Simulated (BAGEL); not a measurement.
# C3H4F2 (SMILES C/C(F)=C\F) at HF/3-21G (density fitting with qzvpp-jkfit)

What is the energy change on altering one bond length of C3H4F2 at HF/3-21G (density fitting with qzvpp-jkfit)? 

The results are computed with BAGEL 1.2.2.

### 1 The system as given

The species is C3H4F2 (9 atoms), meant as a singlet with charge 0. SMILES: `C/C(F)=C\F`. The shape is that of a GFN2-xTB optimisation.

Bond lengths: C1–C2 1.490 Å, C2–F3 1.350 Å, C2–C4 1.325 Å, C4–F5 1.342 Å, C1–H6 1.089 Å, C1–H7 1.086 Å, C1–H8 1.088 Å, C4–H9 1.078 Å. Some angles: C1–C2–F3 115.2°, C1–C2–C4 127.6°, F3–C2–C4 117.2°, C2–C4–F5 120.6°, C2–C1–H6 110.4°, C2–C1–H7 109.4°, C2–C1–H8 110.4°, C2–C4–H9 125.7°, F5–C4–H9 113.8°, H6–C1–H7 109.3°.

### 2 The energy at HF/3-21G (density fitting with qzvpp-jkfit)

File input.json:

```json
{ "bagel" : [

{
  "title" : "molecule",
  "basis" : "3-21g",
  "df_basis" : "qzvpp-jkfit",
  "angstrom" : true,
  "geometry" : [
    { "atom" : "C", "xyz" : [      -0.061960,      -0.863120,      -0.765330 ] },
    { "atom" : "C", "xyz" : [       0.387920,       0.017080,       0.350140 ] },
    { "atom" : "F", "xyz" : [       1.507520,      -0.387770,       0.986750 ] },
    { "atom" : "C", "xyz" : [      -0.180700,       1.134260,       0.777980 ] },
    { "atom" : "F", "xyz" : [      -1.295560,       1.600020,       0.193990 ] },
    { "atom" : "H", "xyz" : [      -1.068130,      -1.232650,      -0.574760 ] },
    { "atom" : "H", "xyz" : [       0.617450,      -1.705420,      -0.857910 ] },
    { "atom" : "H", "xyz" : [      -0.078520,      -0.309430,      -1.702290 ] },
    { "atom" : "H", "xyz" : [       0.171970,       1.747040,       1.591430 ] }
  ]
},

{
  "title" : "hf",
  "charge" : 0
},

{
  "title" : "print",
  "file" : "orbitals.molden",
  "orbitals" : true
}

]}
```

Run with:

```
$ BAGEL_NUM_THREADS=1 BAGEL input.json > input.out
```

What it wrote:

```text
* using 1 threads per process

  ===============================================================
  ===============================================================

  *** Geometry ***

  { "atom" : "C", "xyz" : [     -0.117087,     -1.631060,     -1.446264 ] },
  { "atom" : "C", "xyz" : [      0.733063,      0.032277,      0.661669 ] },
  { "atom" : "F", "xyz" : [      2.848800,     -0.732779,      1.864687 ] },
  { "atom" : "C", "xyz" : [     -0.341474,      2.143441,      1.470169 ] },
  { "atom" : "F", "xyz" : [     -2.448254,      3.023600,      0.366588 ] },
  { "atom" : "H", "xyz" : [     -2.018473,     -2.329371,     -1.086139 ] },
  { "atom" : "H", "xyz" : [      1.166811,     -3.222777,     -1.621215 ] },
  { "atom" : "H", "xyz" : [     -0.148381,     -0.584738,     -3.216862 ] },
  { "atom" : "H", "xyz" : [      0.324976,      3.301427,      3.007367 ] },

  Number of auxiliary basis functions:      451

  Since a DF basis is specified, we compute 2- and 3-index integrals:
    o Being stored without compression. Storage requirement is 0.010 GB

  Number of basis functions:       53
  Number of electrons      :       40

    * METHOD: MOLECULE                             0.13

  *** RHF ***

  === Nuclear Repulsion ===
   172.5128260046

      * DIIS with orbital gradients will be used.

  === RHF iteration (3-21g) ===
      0       -312.94334690          0.02243309           0.03
      1       -313.03064060          0.01179802           0.03
      2       -313.05561443          0.00186448           0.03
      3       -313.05671654          0.00033977           0.03
      4       -313.05676277          0.00013079           0.03
      5       -313.05677014          0.00003025           0.03
      6       -313.05677051          0.00001051           0.03
      7       -313.05677054          0.00000315           0.03
      8       -313.05677055          0.00000105           0.03
      9       -313.05677055          0.00000042           0.03
     10       -313.05677055          0.00000013           0.03
     11       -313.05677055          0.00000005           0.03
     12       -313.05677055          0.00000001           0.03
     13       -313.05677055          0.00000001           0.03
    * SCF iteration converged.

    * Permanent dipole moment:
           (    0.028643,     0.215604,     0.200624) a.u.

    * METHOD: HF                                   0.53

    * METHOD: PRINT                                0.01

  ===============================================================
```

Run time: 0.83 s. Hardware: 1 thread of Arm Neoverse V2, shared host.

### 3 The distorted shape

File hf.json:

```json
{ "bagel": [

{
  "title": "molecule",
  "basis": "3-21g",
  "df_basis": "qzvpp-jkfit",
  "angstrom": "true",
  "geometry": [
    { "atom": "C", "xyz": [       0.441092,      -0.678367,      -0.860609 ] },
    { "atom": "C", "xyz": [       0.890972,       0.201833,       0.254861 ] },
    { "atom": "F", "xyz": [       2.010572,      -0.203017,       0.891471 ] },
    { "atom": "C", "xyz": [       0.322352,       1.319013,       0.682701 ] },
    { "atom": "F", "xyz": [      -0.792508,       1.784773,       0.098711 ] },
    { "atom": "H", "xyz": [      -1.068130,      -1.232650,      -0.574760 ] },
    { "atom": "H", "xyz": [       1.120502,      -1.520667,      -0.953189 ] },
    { "atom": "H", "xyz": [       0.424532,      -0.124677,      -1.797569 ] },
    { "atom": "H", "xyz": [       0.675022,       1.931793,       1.496151 ] }
  ]
},

{
  "title": "hf"
},

{
  "title": "print",
  "file": "orbitals.molden",
  "orbitals": "true"
}

]}
```

Run with:

```
$ BAGEL_NUM_THREADS=1 BAGEL hf.json > hf.out
```

What it wrote:

```text
* using 1 threads per process

  ===============================================================
  ===============================================================

  *** Geometry ***

  { "atom" : "C", "xyz" : [      0.833543,     -1.281928,     -1.626315 ] },
  { "atom" : "C", "xyz" : [      1.683693,      0.381409,      0.481617 ] },
  { "atom" : "F", "xyz" : [      3.799430,     -0.383647,      1.684636 ] },
  { "atom" : "C", "xyz" : [      0.609157,      2.492573,      1.290118 ] },
  { "atom" : "F", "xyz" : [     -1.497623,      3.372732,      0.186537 ] },
  { "atom" : "H", "xyz" : [     -2.018473,     -2.329371,     -1.086139 ] },
  { "atom" : "H", "xyz" : [      2.117442,     -2.873644,     -1.801266 ] },
  { "atom" : "H", "xyz" : [      0.802249,     -0.235605,     -3.396913 ] },
  { "atom" : "H", "xyz" : [      1.275607,      3.650560,      2.827316 ] },

  Number of auxiliary basis functions:      451

  Since a DF basis is specified, we compute 2- and 3-index integrals:
    o Being stored without compression. Storage requirement is 0.010 GB

  Number of basis functions:       53
  Number of electrons      :       40

    * METHOD: MOLECULE                             0.14

  *** RHF ***

  === Nuclear Repulsion ===
   170.7802847054

      * DIIS with orbital gradients will be used.

  === RHF iteration (3-21g) ===
      0       -312.85938635          0.02211073           0.03
      1       -312.94682013          0.01182581           0.03
      2       -312.97200151          0.00194098           0.03
      3       -312.97328167          0.00036561           0.03
      4       -312.97333645          0.00015397           0.03
      5       -312.97334628          0.00003720           0.03
      6       -312.97334686          0.00001254           0.03
      7       -312.97334693          0.00000419           0.03
      8       -312.97334693          0.00000136           0.03
      9       -312.97334693          0.00000061           0.03
     10       -312.97334693          0.00000019           0.03
     11       -312.97334693          0.00000007           0.03
     12       -312.97334693          0.00000002           0.03
     13       -312.97334693          0.00000001           0.03
     14       -312.97334693          0.00000000           0.03
    * SCF iteration converged.

    * Permanent dipole moment:
           (   -0.110928,     0.092543,     0.181748) a.u.

    * METHOD: HF                                   0.57

    * METHOD: PRINT                                0.01

  ===============================================================
```

Run time: 0.89 s. Hardware: 1 thread of Arm Neoverse V2, shared host.

### 4 What came out

Level: HF/3-21G (density fitting with qzvpp-jkfit).

```
                                                         quantity          value
                                        first shape: total energy  -313.05677 Eh
                                       first shape: dipole moment         0.75 D
                                         first shape: HOMO energy       -9.92 eV
                                         first shape: LUMO energy        4.84 eV
                                       first shape: HOMO–LUMO gap       14.76 eV
                                    distorted shape: total energy  -312.97335 Eh
                                   distorted shape: dipole moment         0.59 D
                                     distorted shape: HOMO energy       -9.75 eV
                                     distorted shape: LUMO energy        3.22 eV
                                   distorted shape: HOMO–LUMO gap       12.97 eV
energy change with the C1–H6 bond stretched from 1.089 to 1.633 Å       2.270 eV
```

What this shows: With the C1–H6 bond stretched from 1.089 to 1.633 Å the energy rises by 2.27 eV (52 kcal/mol). The first shape isn't relaxed at this level, so the change isn't measured from a minimum.
